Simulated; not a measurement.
**A barrier at the coupled-cluster level**

Start structure (C₂H₄Cl₂, closed shell), relaxed at PBE0-D4/def2-TZVP:

```xyz
8
angstrom
Cl -1.7285 0.2398 -1.1721
C -0.3710 -0.5633 -0.3554
H 0.2591 -1.0036 -1.1269
H -0.7943 -1.3584 0.2605
C 0.4141 0.3760 0.5181
Cl 1.3069 1.5922 -0.4191
H 1.1513 -0.1930 1.0869
H -0.2376 0.9101 1.2081
```

The step: C₂H₄Cl₂ (ClCCCl) → C₂H₃Cl (C=CCl) + HCl; bonds formed: Cl1–H8; bonds broken: Cl1–C2, C5–H8. Basis: def2-TZVPP and def2-QZVPP; cores frozen in the correlated methods. Extrapolation: Hartree–Fock as exp(−7.88 √X), correlation as X^−2.97. Energies below are by CCSD(T) at an estimated basis limit (MP2 extrapolated from triple and quadruple zeta, plus CCSD(T) − MP2 in triple zeta).

Q: What are the electronic barrier and the energy of the step, from the start structure to the end structure? (Judge from chemistry; the value comes from the calculation.)

A: The calculation gives: Barrier 277.2 kJ/mol; step energy 68.5 kJ/mol (uphill); reverse barrier, their difference, 208.7 kJ/mol. Barrier and step energy count from the start structure, the reverse barrier from the end structure.

The saddle point: One imaginary mode of 1650i cm⁻¹.
```tsv
pair	start (Å)	saddle (Å)	end (Å)
Cl1–H8	2.89	1.76	1.29
Cl1–C2	1.78	2.46	3.61
C5–H8	1.09	1.29	2.47
```

Zero-point energy (harmonic, PBE0-D4): ZPE is 153.0 kJ/mol at the start and 130.8 kJ/mol at the saddle, so the barrier goes from 277.2 to 255.1 kJ/mol.

First-order rate constant out of the start structure at 698 K by transition-state theory, with harmonic vibrational free energies alone and no tunnelling: ΔA‡ = 251.9 kJ/mol, so k = (kB T/h) exp(−ΔA‡/kB T) ≈ 10^-6 s⁻¹ (an order of magnitude at best: rotation, the number of equivalent paths and anharmonicity are left out).

No T1 diagnostic of these runs exceeds 0.023.

For scale, one of the runs: CCSD(T)/def2-TZVPP, 202 basis functions, launched by `dft run in.yaml --threads 4 --pin off --events-out ev --progress --plain --max-ram 9574MiB`. Hardware: 4 CPU threads of a Oxide Virtual Turin-like, shared host. Wall time 36 s; peak host memory 2.4 GiB.
